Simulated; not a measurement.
Ideal-gas functions of `NC(O)=S` at 500 K and 1 bar, from a frequency run at PBE0-D4/def2-TZVP.

Molar mass 77.11 g/mol, point group Cs (symmetry number 1), electronic degeneracy 1, moments of inertia 44.9, 97.275, 142.175 u Å². Harmonic wavenumbers (cm⁻¹, unscaled): 280, 401, 474, 520, 627, 665, 800, 1046, 1197, 1391, 1504, 1647, 3623, 3768, 3794.

Use S(trans) = R[1.5 ln M + 2.5 ln T − 1.1517]; rotational temperatures θ = 24.2544 K / I; S(rot) = R[ln(√π/σ · √(T³/θAθBθC)) + 1.5]; for each mode x = 1.438777 ν̃/T, S = R[x/(eˣ − 1) − ln(1 − e⁻ˣ)] and H = RT x/(eˣ − 1); 1 cm⁻¹ = 0.0119627 kJ/mol; R = 8.31446 J/(mol·K).

Problem. By hand: the entropy, in J/(mol·K).

Solution. Translation 173.8. Rotation: θ = 0.5402, 0.2493, 0.1706 K, giving 110.4. Vibration, mode by mode: 10.33, 7.57, 6.35, 5.70, 4.45, 4.08, 3.00, 1.72, 1.21, 0.77, 0.59, 0.42, 0.00, 0.00, 0.00, in all 46.2. Electronic 0.0. Sum 330.4 J/(mol·K).

Problem. By hand: H − E and G − E in kJ/mol, counted from the electronic energy.

Solution. Zero-point energy ½ × 21737 × 0.0119627 = 130.0; thermal vibration 14.4; translation, rotation and pV give 4 RT = 16.6. H − E = 161.0 kJ/mol, and G − E = 161.0 − 500 × 330.4/1000 = -4.2 kJ/mol.

Vibration gives 14 % of the entropy. The sum counts one conformer and one mirror image; others add a mixing term.

Wall times of runs on this molecule (7 atoms): PBE0-D4/def2-TZVP relaxation, 23 s; PBE0-D4/def2-TZVP vibrational analysis, 78 s. They ran on 2 threads of Arm Neoverse V1. The hosts were shared, so the times are rough. The program was a development build.
